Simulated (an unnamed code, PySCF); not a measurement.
The pair A = C2H2 (SMILES C#C) (first 4 atoms), B = C2H2 (SMILES C#C); geometry from B3LYP-D3(BJ)/def2-TZVP.
(charge 0, multiplicity 1):
```xyz
8

C      0.02740    -0.06385    -1.16162
C     -0.01756     0.00860     0.03286
H      0.06688    -0.12775    -2.22157
H     -0.05589     0.07137     1.09554
C     -0.35763     0.50947     3.80433
C      0.34637    -0.45512     3.72008
H     -0.98218     1.36616     3.88301
H      0.97101    -1.31212     3.64507
```

Cores are frozen in the correlated methods. CBS(a, b) extrapolates the correlation energy as X⁻³ and adds the Hartree–Fock energy of set b. MP2 and its Hartree–Fock in aug-cc-pVTZ are density fitted.

Run with the unnamed code with Gaussian orbitals; PySCF for the dispersion terms.

The monomers are drawn apart, rigid, along the line of their centres of mass. Counterpoise-corrected interaction energies (kcal/mol):

```json
[
 {"level": "PBE/def2-TZVPPD", "R = 5.410 Å": "-0.5718", "R = 6.492 Å": "-0.1923"},
 {"level": "PBE-D3(BJ)/def2-TZVPPD", "R = 5.410 Å": "-0.7811", "R = 6.492 Å": "-0.2554"},
 {"level": "wB97M-V/def2-TZVPPD", "R = 5.410 Å": "-0.6735", "R = 6.492 Å": "-0.2472"},
 {"level": "MP2/CBS(aug-cc-pVDZ, aug-cc-pVTZ) + ΔCCSD(T)/aug-cc-pVDZ", "R = 5.410 Å": "-0.6597", "R = 6.492 Å": "-0.2355"}
]
```

**Question.** R is the distance of the centres of mass. Find the local exponent m of E ∝ R⁻ᵐ between the two points.

**Answer.** 
m = ln(E₁/E₂)/ln(R₂/R₁): PBE/def2-TZVPPD 6.0; PBE-D3(BJ)/def2-TZVPPD 6.1; wB97M-V/def2-TZVPPD 5.5; MP2/CBS(aug-cc-pVDZ, aug-cc-pVTZ) + ΔCCSD(T)/aug-cc-pVDZ 5.6. For scale, two fixed dipoles give m = 3, dipole and quadrupole 4, quadrupoles 5, and dispersion or dipole-induced dipole 6 at long range; at these distances several terms mix, and what is left of overlap and damping shifts m, so it need not match one of them.
